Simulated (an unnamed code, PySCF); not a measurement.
Pulling on the C1–C2 bond in C2H6 (SMILES CC) (multiplicity 1 held, fragments rigid). Energies count from the point at 1.526 Å.
Geometry at that point (charge 0, multiplicity 1):
```xyz
8

C     -0.759     0.081    -0.013
C      0.759    -0.081     0.013
H     -1.219    -0.601    -0.731
H     -1.044     1.097    -0.294
H     -1.197    -0.125     0.965
H      1.044    -1.097     0.294
H      1.219     0.601     0.731
H      1.197     0.125    -0.965
```

Unrestricted levels (U-) break spin symmetry where that is lower. Active spaces are followed from a long bond inwards. Levels need not reach the same state.

Frozen-core correlation. Rows in 3-21G, 6-31G* carry no dispersion term and start afresh at each structure (6-31G* with six Cartesian d functions). MP2/6-31G* freezes PySCF's default core.

Codes used: unnamed code (Gaussian orbitals); PySCF for 3-21G rows, 6-31G* rows. Each number belongs to the level named beside it.

Other levels give for the energy at R = 4.884 Å: U-PBE/cc-pVTZ 114.75; U-B3LYP/cc-pVTZ 110.48; U-wB97X-V/cc-pVTZ 117.51; FIC-MRCISD+Q on CASSCF(2,2)/cc-pVTZ 112.23 kcal/mol.

Problem. What do these common cheap choices give for the same quantity: R-HF/3-21G, R-HF/6-31G*, U-HF/6-31G*, R-B3LYP/6-31G*, R-MP2/6-31G*?

Solution. R-HF/3-21G 225.32; R-HF/6-31G* 222.13; U-HF/6-31G* 86.50; R-B3LYP/6-31G* 161.82; R-MP2/6-31G* 114.08 kcal/mol. They span 86.50 to 225.32 kcal/mol.

Doubts at one or more of the structures used: a restricted determinant that unrestricted orbitals would lower (R-HF/3-21G, R-HF/6-31G*, R-B3LYP/6-31G*, R-MP2/6-31G*); a spin-contaminated determinant (U-HF/6-31G*, U-PBE/cc-pVTZ, U-B3LYP/cc-pVTZ, U-wB97X-V/cc-pVTZ).

The unnamed code is a first-principles code.
